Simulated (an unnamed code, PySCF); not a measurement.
Species: chloro(difluoro)methane, CHClF2, net charge 0, singlet state. SMILES: FC(F)Cl
Geometry: optimised at B3LYP-D3(BJ)/def2-TZVP (unnamed code).

PBE beside other levels, property by property. Correlated levels leave the core frozen unless marked. UHF or UKS for open shells. Spin-orbit coupling is left out. Non-relativistic. CBS(X,Y): correlation extrapolated as X^-3; Hartree-Fock from the larger set. The bracket is a focal-point correction in the basis named. Rows marked 298 K are enthalpies with B3LYP-D3(BJ) harmonic zero-point and thermal terms from PySCF. Enthalpies of formation rest on the atoms' values in the G2/97 table (older ones for B and Si), with no core term in the frozen-core levels. The coupled-cluster column (unnamed code) is a level with limits of its own: (a) RI-MP2/CBS(aug-cc-pV(T+d)Z,aug-cc-pV(Q+d)Z)+[CCSD(T)-MP2]/aug-cc-pV(T+d)Z; (b) RI-MP2/CBS(cc-pV(T+d)Z,cc-pV(Q+d)Z)+[CCSD(T)-MP2]/cc-pV(T+d)Z.

```tsv
property	PBE/def2-TZVPD (unnamed code)	r2SCAN/def2-TZVPD (unnamed code)	B2PLYP-D3(BJ)/def2-TZVPD (unnamed code + dftd3)	RI-MP2/CBS(aug-cc-pV(T+d)Z,aug-cc-pV(Q+d)Z) (unnamed code)	coupled cluster	measured
C-H bond dissociation enthalpy, 298 K, to F[C](F)Cl + H atom (kcal/mol)	95.0	95.1	98.6	102.0	103.0 (b)	-
C-Cl bond dissociation enthalpy, 298 K, to F[CH]F + Cl atom (kcal/mol)	87.0	84.0	83.1	92.7	87.6 (a)	-
enthalpy of formation at 298 K by atomisation (kcal/mol)	-136.1	-120.4	-111.7	-137.0	-117.6 (a)	-115.4
```

Measured values: Active Thermochemical Tables 1.112 (ions: stationary electron), as tabulated in the package chemicals; they hold spin-orbit effects, which all levels lack, and core correlation, which the frozen-core levels lack.

As the rows show:
- C-H bond dissociation enthalpy, 298 K, to F[C](F)Cl + H atom: PBE lies 8.0 kcal/mol below coupled cluster.
- C-Cl bond dissociation enthalpy, 298 K, to F[CH]F + Cl atom: PBE lies 0.6 kcal/mol below coupled cluster.
- enthalpy of formation at 298 K by atomisation: PBE lies 20.7 kcal/mol below the measured value.
